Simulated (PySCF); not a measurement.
Lewis adducts of Ga(H)3. All species are isolated molecules in the gas phase. One relaxed conformer stands for each flexible species; it need not be the lowest. Strings in code marks are SMILES.

The S1 excitation (TDA) from two functionals at the same geometries (PBE0-D3(BJ)/def2-SVP), both in PySCF: PBE-D3(BJ)/def2-TZVP and ωB97X-D3(BJ)/def2-TZVP. Excitations are Tamm–Dancoff values on a coarser integration grid. The basis has no diffuse functions, so Rydberg states are missing or too high.

| species | PBE-D3(BJ)/def2-TZVP (eV) |
|---|---|
| adduct with H2O ([Ga(H)3(H2O)]) | 5.01 |
| free base N(CH3)3 | 5.18 |
| adduct with CO | 4.09 |
| free base pyridine (`c1cnccc1`) | 4.37 |
| adduct with NCH ([Ga(H)3(NCH)]) | 4.16 |
| free base NCH | 8.07 |
| adduct with CH3CN | 4.52 |
| free base CH3CN | 7.80 |
| adduct with S(CH3)2 ([Ga(H)3(S(CH3)2)]) | 5.63 |
| free base S(CH3)2 | 5.22 |

Task: What does ωB97X-D3(BJ)/def2-TZVP give for each?

Result: 
- adduct with H2O ([Ga(H)3(H2O)]): 6.40
- free base N(CH3)3: 6.60
- adduct with CO: 6.19
- free base pyridine (`c1cnccc1`): 5.26
- adduct with NCH ([Ga(H)3(NCH)]): 6.80
- free base NCH: 7.77
- adduct with CH3CN: 7.12
- free base CH3CN: 7.78
- adduct with S(CH3)2 ([Ga(H)3(S(CH3)2)]): 6.50
- free base S(CH3)2: 5.68
Over these rows, drawn at random from the members with no instability flagged (it was tested for open shells, ions and some series alone), PBE minus ωB97X-D3(BJ): mean -1.21 eV, from -2.64 eV to +0.30 eV.
